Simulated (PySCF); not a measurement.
We consider rock-salt NaCl, described by MP2 (GTH pseudopotentials, Gaussian basis; PySCF).

The cell has the measured lattice parameters. Conventional cell: a = 5.6401 Å, b = 5.6401 Å, c = 5.6401 Å, α = 90.00°, β = 90.00°, γ = 90.00°.

The correlation energy at a fixed k mesh 2×2×2:

```
basis  value (eV/atom)
-----  ---------------
DZ             -2.0873
TZ             -3.6239
QZ             -4.8120
```

Taking the value to converge with the cardinal number X as X^(−3), extrapolate from the last two rows.

With y = y∞ + c/w and weights w = 27 and 64 for the last two rows, y∞ = (w2 y2 − w1 y1)/(w2 − w1) = (64 × -4.8120 − 27 × -3.6239)/37 = -5.6790 eV/atom, which lies 0.8670 beyond the last row. Successive pairs of rows give -4.2709, -5.6790. These differ by more than 1 eV/atom, and the steps between rows shrink far more slowly than X^(−3) would have it. The rows don't yet follow the assumed law, so the result is only a rough estimate, and even its first digit isn't firm.

The other settings are not extrapolated, so this estimates the limit in one setting alone.
